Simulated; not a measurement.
Geometry (Å), basis def2-TZVPD:
```xyz
3

N      0.00073    -0.00649     0.32081
O      0.02743     1.09990    -0.11822
O     -0.02808    -1.09422    -0.16249
```

Output of a run of the program:

```
Functional definition: PBE0
integrals: 0.02 GiB planned
547 factors; their error is unknown
mean field: 0.36 GiB planned
mean field evaluation 1: about -5562.0296 eV, gradient 2.6e1 eV
mean field evaluation 2: about -5561.9429 eV, gradient 2.7e1 eV
mean field evaluation 4: about -5564.0816 eV, gradient 1.1e0 eV
mean field evaluation 8: about -5564.1163 eV, gradient 2.4e-2 eV
mean field evaluation 16: about -5564.1163 eV, gradient 2.8e-5 eV
mean field -5564.11631353 eV, -204.4775030286 hartree, gradient 2.8e-5 eV, S^2 2.007637; 1 other end points of the search recorded, 0 dependent functions left out
reference -5564.11632961 eV, -204.4775036198 hartree; 12, 10 occupied and 105, 107 virtual orbitals, 547 factors
Total energy: -5564.11632961 eV, -204.4775036198 hartree
```

Question: Write an input that produces this run.

Answer: One answer among several that fit: 
Input:
```yaml
crystal:
  periodic: [false, false, false]
  atoms:
    - {symbol: N, position_ang: [0.00073453, -0.00649234, 0.32080948]}
    - {symbol: O, position_ang: [0.02743334, 1.09989995, -0.11821611]}
    - {symbol: O, position_ang: [-0.02807606, -1.09421916, -0.16249219]}
basis:
  gaussian:
    orbitals: def2-TZVPD
hamiltonian:
  xc: {name: PBE0}
total_charge: 1
magnetization: {spin_polarized: true, initial_magnetization: 2}
```
